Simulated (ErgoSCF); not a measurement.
# C2H6S (ethanethiol): HF/STO-3G

What is the energy change on altering one bond length of C2H6S (ethanethiol) at HF/STO-3G? 

The calculation is run with ErgoSCF 3.8.

1 further run of the same task is left out (it didn't finish).

## (1) The system as given

C2H6S: 9 atoms, total charge 0, spin state singlet. As SMILES, `CCS`. The shape is that of a PBE0-D4/def2-TZVP optimisation. This is one conformer, not always the lowest.

Bond lengths: C1–C2 1.514 Å, C2–S3 1.813 Å, C1–H4 1.091 Å, C1–H5 1.094 Å, C1–H6 1.093 Å, C2–H7 1.093 Å, C2–H8 1.092 Å, S3–H9 1.343 Å. Some angles: C1–C2–S3 114.1°, C1–C2–H7 110.8°, C1–C2–H8 111.5°, S3–C2–H7 104.0°, S3–C2–H8 109.1°, C2–C1–H4 111.0°, C2–C1–H5 110.6°, C2–C1–H6 111.0°, C2–S3–H9 96.8°, H7–C2–H8 106.9°.

## (2) The energy at HF/STO-3G

job.ego

```
# C2H6S, HF
set_nthreads("env")
scf.output_mulliken_pop = 1
tmpdir = "."
spin_polarization = 0
charge = 0
scf.max_number_of_iterations = 120
scf.use_diagonalization = 1
basis = "STO-3G"
molecule_inline Angstrom
C  -0.681060 0.352580 -0.582130
C  0.639520 -0.221900 -0.114960
S  0.539160 -1.132170 1.449440
H  -1.434960 -0.430450 -0.679020
H  -0.564240 0.844440 -1.552390
H  -1.058220 1.094540 0.125580
H  1.015160 -0.960450 -0.827390
H  1.403980 0.552440 -0.028340
H  0.140660 -0.099050 2.209210
EOF
run "HF"
```

The basis set STO-3G is read from a file made from the Basis Set Exchange's data (not shown).

The run is started by

```
ergo job.ego
```

Standard output, cut to the lines that bear on the results:

```text
[...]
INSC SCF_general constructor, number of basis functions: 25
[...]
INSC Energy   1 =       -389.96397662594
[...]
INDE E_LUMO =          0.45346885091
[...]
INSC Energy  15 =       -471.47488634662  ( diff     -0.000000000003297 )
[...]
RESC CONVERGED after  15 iterations.
RESC FINAL ENERGY:       -471.47488634662
[...]
INSC SCF: dipole_moment_x [atomic units] =      -0.06736524
INSC SCF: dipole_moment_y [atomic units] =       0.36474466
INSC SCF: dipole_moment_z [atomic units] =      -0.15156330
[...]
```

Wall time 3.3 s (1 thread of Arm Neoverse N1, shared host); peak memory 0.32 GiB.

## (3) The distorted shape

molecule.xyz

```xyz
9

C     -1.737518     0.812162    -0.955864
C      0.639520    -0.221900    -0.114960
S      0.539160    -1.132170     1.449440
H     -2.491418     0.029132    -1.052754
H     -1.620698     1.304022    -1.926124
H     -2.114678     1.554122    -0.248154
H      1.015160    -0.960450    -0.827390
H      1.403980     0.552440    -0.028340
H      0.140660    -0.099050     2.209210
```

run.inp

```
set_nthreads(1)
molecule "molecule.xyz"
basis = "STO-3G"
tmpdir = "."
scf.use_diagonalization = 1
scf.max_number_of_iterations = 120
scf.output_mulliken_pop = 1
run "HF"
```

The basis set STO-3G is read from a file made from the Basis Set Exchange's data (not shown).

The run is started by

```
ergo run.inp
```

Standard output:

```text
[...]
INSC SCF_general constructor, number of basis functions: 25
[...]
INSC Energy   1 =       -389.19944011714
[...]
INDE E_LUMO =          0.13407012979
[...]
INSC Energy  18 =       -471.20133587953  ( diff     -0.000000000001251 )
[...]
RESC CONVERGED after  18 iterations.
RESC FINAL ENERGY:       -471.20133587953
[...]
INSC SCF: dipole_moment_x [atomic units] =       0.12430263
INSC SCF: dipole_moment_y [atomic units] =       0.21587237
INSC SCF: dipole_moment_z [atomic units] =       0.10115973
[...]
```

Run time: 3.6 s. Hardware: 1 thread of Arm Neoverse N1, shared host; peak memory 0.32 GiB.

## (4) What came out

Level: HF/STO-3G.

```
                                                         quantity          value
                                        first shape: total energy  -471.47489 Eh
                                       first shape: dipole moment         1.02 D
                                    distorted shape: total energy  -471.20134 Eh
                                   distorted shape: dipole moment         0.68 D
energy change with the C1–C2 bond stretched from 1.514 to 2.725 Å       7.444 eV
```

What this shows: One bond (distorted shape) is far stretched, which a spin-restricted single reference describes badly; a broken-symmetry solution may lie lower. With the C1–C2 bond stretched from 1.514 to 2.725 Å the energy rises by 7.44 eV (718 kJ/mol). The first shape isn't relaxed at this level, so the change isn't measured from a minimum. A restricted reference can't describe the breaking bond well at this length. The minimal basis adds a large error of its own.
